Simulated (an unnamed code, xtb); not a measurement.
## Redistribution: C2HF + C3H7N → C2H3N + C3H5F

Species: C2HF (fluoroacetylene) `C#CF`, singlet; C3H7N (cyclopropylamine) `NC1CC1`, singlet; C2H3N `C#CN`, singlet; C3H5F `FC1CC1`, singlet. The partners trade F for NH2; both sit on C, so the bond types are kept.

Shapes, held fixed at every level: PBE0-D4/def2-TZVP. Flexible molecules stand in one conformer, not always the lowest. Programs: unnamed code, xtb 6.7.1. The zero-point and thermal change to 298 K, harmonic and unscaled (PBE0-D4/def2-TZVP), is -3.2 kJ/mol.

(1) Estimate ΔH(298 K) of this reaction.

## Answers

(1) The highest level, CCSD(T)/CBS estimate, gives ΔH(298 K) = -64.2 kJ/mol; the levels span -73.0 to -44.5. The column of differences is taken from that level and isn't an error. No measured value is set beside it here. The CBS estimate extrapolates MP2 from def2-TZVPP and def2-QZVPP and adds CCSD(T) − MP2 in the triple-zeta set, cores frozen.

```
               level                   kind  ΔH(298 K) (kJ/mol)  less CCSD(T)/CBS estimate
            GFN1-xTB         semi-empirical               -44.5                      +19.7
r2SCAN-D4/def2-TZVPP               meta-GGA               -72.6                       -8.4
 BHLYP-D4/def2-TZVPP          global hybrid               -73.0                       -8.8
   B2PLYP/def2-TZVPP          double hybrid               -69.6                       -5.4
        MP2/def2-SVP    perturbation theory               -54.4                       +9.8
      MP2/def2-TZVPP    perturbation theory               -61.5                       +2.7
    CCSD(T)/def2-SVP  coupled cluster or CI               -55.4                       +8.8
     CCSD/def2-TZVPP  coupled cluster or CI               -63.5                       +0.7
CCSD(T)/CBS estimate  coupled cluster or CI               -64.2                        0.0
```

Time and hardware: 40 of the runs behind this, on 1 to 4 threads of various AMD EPYC, Arm Neoverse and Intel Xeon processors (where recorded). Among them: PBE0-D4/def2-TZVP vibrational analysis in the unnamed code (4 runs, 4 to 11 atoms), 15 to 63 s each on 2 to 4 threads. Each time covers all that its run computed. Some hosts were shared, and the unnamed code was a development build.
